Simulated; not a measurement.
Input for the program: R-wB97X-V/def2-TZVPPD on SiH4 (SMILES [SiH4]) with ghost functions. Files ending in .json are basis or fitting sets from the Basis Set Exchange.

Input:
```yaml
crystal:
  periodic: [false, false, false]
  atoms:
    - {symbol: Si, position_ang: [0.23949382, -0.04746047, 0.12882247]}
    - {symbol: H, position_ang: [-1.01343314, 0.27948020, 0.84835367]}
    - {symbol: H, position_ang: [0.51101619, -1.49675428, 0.24324508]}
    - {symbol: H, position_ang: [1.35957001, 0.72867556, 0.70052599]}
    - {symbol: H, position_ang: [0.07057473, 0.30685597, -1.29997845]}
basis:
  gaussian:
    orbitals: def2-TZVPPD.json
    ghost_atoms:
      - {symbol: F, position_ang: [0.35384288, -0.76144484, 3.35332530]}
      - {symbol: C, position_ang: [-0.46430787, 0.13831129, 3.97189869]}
      - {symbol: F, position_ang: [0.11999818, 1.36546091, 3.90791212]}
      - {symbol: H, position_ang: [-0.56564619, -0.14916661, 5.01949680]}
      - {symbol: H, position_ang: [-1.41258881, 0.17222954, 3.43423666]}
hamiltonian:
  xc: {name: wB97X-V}
scf: {lower_state_search: off}
```

It printed:

```
WARN dft: RAYON_NUM_THREADS=2 ignored (pool sized by the plan → 2); use --threads N
Functional definition: wB97X-V
these checks for a lower state are left out or cut short: stability, starts, cluster_reference, orbital_swaps, neighbouring_geometries, increment
integrals: 0.25 GiB planned
1195 factors; their error is unknown
integrals: 0.29 GiB planned
374 factors; integrals over basis functions are off by at most 3.3e-5 eV
mean field: 1.85 GiB planned
mean field evaluation 1: about -7941.1977 eV, gradient 5.9e0 eV
mean field evaluation 2: about -7941.3598 eV, gradient 1.4e0 eV
mean field evaluation 4: about -7941.3792 eV, gradient 2.6e-1 eV
mean field evaluation 8: about -7941.3840 eV, gradient 4.1e-3 eV
mean field -7941.38404449 eV, -291.8404807717 hartree, gradient 3.4e-6 eV, S^2 0.000000; 0 other end points of the search recorded, 0 dependent functions left out
reference -7941.38404260 eV, -291.8404807020 hartree; 9, 9 occupied and 258, 258 virtual orbitals, 1195 factors
Total energy: -7941.38404260 eV, -291.8404807020 hartree
Checks for a lower state left out: stability, starts, cluster_reference, orbital_swaps, neighbouring_geometries, increment
```

Self-consistency was reached.

Cost: about 7 core-seconds (a rough figure).
